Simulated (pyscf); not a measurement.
Structures and frequencies: ωB97X-D3(BJ)/def2-SVP in PySCF.

Estimate the classical barrier height and the reaction energy of H₃C–N(CH₃)–Sn(OH)(OH)–OH + hydrogen (H₂) → H₃C–NH–CH₃ + HO–SnH(OH)–OH at B3LYP-D3(BJ)/def2-TZVP. The step runs on the singlet surface, breaks N–Sn, H–H and forms H–N, H–Sn; take the separated reactants as zero.

ΔE‡ = 96.0 kJ/mol, ΔE = -19.3 kJ/mol. ωB97M-D3(BJ)/def2-TZVP gives 102.8 kJ/mol and -27.3 kJ/mol. Zero-point energy shifts the barrier by +11.4 kJ/mol. It is a four-centre exchange, with an imaginary mode of 1422i cm⁻¹. On the product side the descent ends in an adduct with a N–Sn contact (not fully relaxed), 91.6 kJ/mol under the separated species and 206.3 kJ/mol under the saddle at ωB97X-D3(BJ)/def2-TZVP. What is counted as broken (N–Sn) persists as a longer contact in the product adduct; parting that adduct is a step of its own. At the saddle there is also a short H–Sn contact that neither side keeps. H₃C–NH–CH₃ lies 32.8 kJ/mol over its isomer H₃C–CH₂–NH₂ (electronic energy, ωB97M-D3(BJ)/def2-TZVP). This is the saddle that the search found; another between the same sides may lie lower. Elements past Kr carry the def2 core potentials, without spin-orbit coupling.
